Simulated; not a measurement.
Reaction: C3H3N (SMILES C=CC#N) → C3H2N (SMILES N#CC=[CH], doublet) + H (doublet) (the C-H bond breaks)
Each species at its own B3LYP-D3(BJ)/def2-TZVP minimum.

Total energies in hartree. Open shells are spin-unrestricted; no spin-orbit coupling. Cores are frozen in correlated methods. No relativity. For partners of very few electrons the exact lower level stands in for a higher one. The restricted determinant of C3H3N (C=CC#N, singlet) is unstable towards broken spin symmetry in at least one set run. The UHF reference of C3H2N ([CH]=CC#N, doublet) is spin-contaminated (<S^2> up to 0.38 over the pure value in the sets run).

| species | HF/cc-pVTZ | CCSD(T)/cc-pVTZ | HF/cc-pVQZ | CCSD(T)/cc-pVQZ | CCSD(T)/cc-pVDZ | CCSDT(Q)/cc-pVDZ |
|---|---|---|---|---|---|---|
| 1: C3H3N (SMILES C=CC#N) | -169.82637 | -170.53291 | -169.83740 | -170.58084 | -170.37013 | -170.37296 |
| 2: C3H2N (SMILES [CH]=CC#N, doublet) | -169.18185 | -169.84125 | -169.19273 | -169.88780 | -169.68530 | -169.68953 |
| 3: H (doublet) | -0.49981 | -0.49981 | -0.49995 | -0.49995 | -0.49928 | -0.49928 |

Work out the bond dissociation energy (enthalpy at 298 K, B3LYP-D3(BJ) rigid-rotor harmonic-oscillator terms) in kcal/mol: take Hartree-Fock from cc-pVQZ, extrapolate the CCSD(T) correlation energy as X^-3 (X = 3, 4), and add CCSDT(Q) - CCSD(T) in cc-pVDZ. The further terms named in the bracket sum to -0.01171 hartree. 1 hartree = 627.51 kcal/mol.


Species 1: correlation (64·(-0.74344) - 27·(-0.70654))/37 = -0.77037; step -0.00283; E1 = -169.83740 + (-0.77037) + (-0.00283) = -170.61060
Species 2: correlation (64·(-0.69507) - 27·(-0.65940))/37 = -0.72110; step -0.00423; E2 = -169.19273 + (-0.72110) + (-0.00423) = -169.91806
Species 3: correlation (64·(0.00000) - 27·(0.00000))/37 = 0.00000; step +0.00000; E3 = -0.49995 + (0.00000) + (+0.00000) = -0.49995
-1·E1 +1·E2 +1·E3 -0.01171 = 0.18088 hartree = 113.5 kcal/mol.
